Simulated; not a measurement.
Born–Oppenheimer molecular dynamics of BClH$_{4}$O (7 atoms, charge 0, multiplicity 1). It starts at the highest image of a converged band. Of that band: Neighbouring images differ by up to 1.3 eV, so the band resolves the path poorly. A vibrational analysis at the climbing image gives one clearly imaginary mode, 1369i cm⁻¹: a first-order saddle point.

Level of theory: RKS PBE0-D4/def2-SVP.

* ensemble: NVE (velocity Verlet)
* time step: 0.5 fs
* steps asked: 200
* starting velocities drawn for: 100 K
* seed: 10599

Frames 5 fs apart, positions in Å.

Velocities at 40 fs (Å/ps):

```
B 4.11 -5.79 14.60
O -2.50 -7.00 -3.14
H 15.27 -19.01 -14.60
H 5.28 -29.37 -29.17
Cl -0.36 0.59 -0.11
H -9.74 86.11 -17.49
H -2.72 114.82 -41.48
```

```xyz
7
Properties=species:S:1:pos:R:3 time_fs=40 energy_less_start_eV=-1.458 T=2356
B -0.108 -0.134 0.221
O -0.077 -0.281 1.627
H -0.873 -0.614 2.013
H 0.892 0.290 -0.276
Cl -1.596 -0.108 -0.669
H -0.142 3.765 -0.397
H -0.088 4.223 0.221
7
Properties=species:S:1:pos:R:3 time_fs=45 energy_less_start_eV=-1.498 T=2418
B -0.085 -0.152 0.310
O -0.083 -0.316 1.597
H -0.905 -0.727 1.977
H 0.907 0.097 -0.393
Cl -1.599 -0.107 -0.670
H -0.190 4.202 -0.474
H -0.102 4.789 0.004
7
Properties=species:S:1:pos:R:3 time_fs=50 energy_less_start_eV=-1.361 T=2207
B -0.063 -0.151 0.340
O -0.089 -0.365 1.592
H -0.892 -0.727 1.910
H 0.882 -0.134 -0.347
Cl -1.600 -0.106 -0.668
H -0.236 4.655 -0.540
H -0.119 5.336 -0.226
7
Properties=species:S:1:pos:R:3 time_fs=55 energy_less_start_eV=-1.492 T=2408
B -0.068 -0.150 0.288
O -0.089 -0.423 1.627
H -0.999 -0.683 1.922
H 1.018 -0.271 -0.280
Cl -1.598 -0.106 -0.661
H -0.281 5.122 -0.596
H -0.138 5.868 -0.464
7
Properties=species:S:1:pos:R:3 time_fs=60 energy_less_start_eV=-1.388 T=2247
B -0.073 -0.179 0.243
O -0.097 -0.480 1.650
H -1.018 -0.536 1.936
H 1.064 -0.252 -0.198
Cl -1.592 -0.105 -0.652
H -0.319 5.622 -0.646
H -0.164 6.365 -0.709
7
Properties=species:S:1:pos:R:3 time_fs=65 energy_less_start_eV=-1.562 T=2516
B -0.072 -0.244 0.265
O -0.112 -0.523 1.629
H -1.005 -0.402 1.974
H 1.007 -0.119 -0.193
Cl -1.583 -0.102 -0.642
H -0.353 6.143 -0.701
H -0.194 6.843 -0.949
7
Properties=species:S:1:pos:R:3 time_fs=70 energy_less_start_eV=-1.392 T=2255
B -0.077 -0.318 0.329
O -0.128 -0.556 1.585
H -0.980 -0.323 2.025
H 0.980 0.000 -0.281
Cl -1.571 -0.099 -0.632
H -0.384 6.680 -0.760
H -0.228 7.303 -1.186
7
Properties=species:S:1:pos:R:3 time_fs=75 energy_less_start_eV=-1.314 T=2135
B -0.074 -0.360 0.325
O -0.145 -0.591 1.583
H -0.935 -0.368 2.025
H 0.852 -0.046 -0.270
Cl -1.560 -0.096 -0.622
H -0.407 7.246 -0.838
H -0.268 7.735 -1.403
7
Properties=species:S:1:pos:R:3 time_fs=80 energy_less_start_eV=-1.517 T=2448
B -0.096 -0.374 0.270
O -0.149 -0.632 1.619
H -1.039 -0.482 2.046
H 0.993 -0.195 -0.312
Cl -1.551 -0.094 -0.613
H -0.427 7.822 -0.931
H -0.312 8.157 -1.605
7
Properties=species:S:1:pos:R:3 time_fs=85 energy_less_start_eV=-1.455 T=2351
B -0.099 -0.384 0.246
O -0.152 -0.667 1.643
H -1.048 -0.668 1.956
H 1.031 -0.432 -0.262
Cl -1.548 -0.091 -0.607
H -0.444 8.409 -1.041
H -0.359 8.568 -1.790
7
Properties=species:S:1:pos:R:3 time_fs=90 energy_less_start_eV=-1.501 T=2421
B -0.075 -0.414 0.292
O -0.151 -0.696 1.629
H -1.087 -0.835 1.883
H 0.945 -0.647 -0.195
Cl -1.551 -0.087 -0.606
H -0.457 9.002 -1.184
H -0.410 8.972 -1.942
7
Properties=species:S:1:pos:R:3 time_fs=95 energy_less_start_eV=-1.307 T=2123
B -0.061 -0.467 0.366
O -0.155 -0.723 1.604
H -1.072 -0.934 1.854
H 1.014 -0.753 -0.259
Cl -1.553 -0.081 -0.606
H -0.469 9.593 -1.345
H -0.462 9.379 -2.076
```

Of the whole run (100 fs, mean temperature of the second half 2320 K): The conserved energy stayed within 0.16 meV per atom of its start (net change -0.0091 meV per atom), so the integration is sound. The kinetic energy rose, since the run started high on the potential surface and went downhill. It ends in pieces (BClH2O + H2), so much of that is their flight and rotation, not heat. A run of 0.1 ps of so small a system gives no equilibrium averages. The orbitals stay closed-shell, which can raise the energy where a bond breaks towards radicals; this wasn't checked here.

Time of the run: 7.4 min on 1 thread of AMD EPYC 7R43 64-Core Processor (Zen 3) (shared host), peak memory 0.13 GiB.
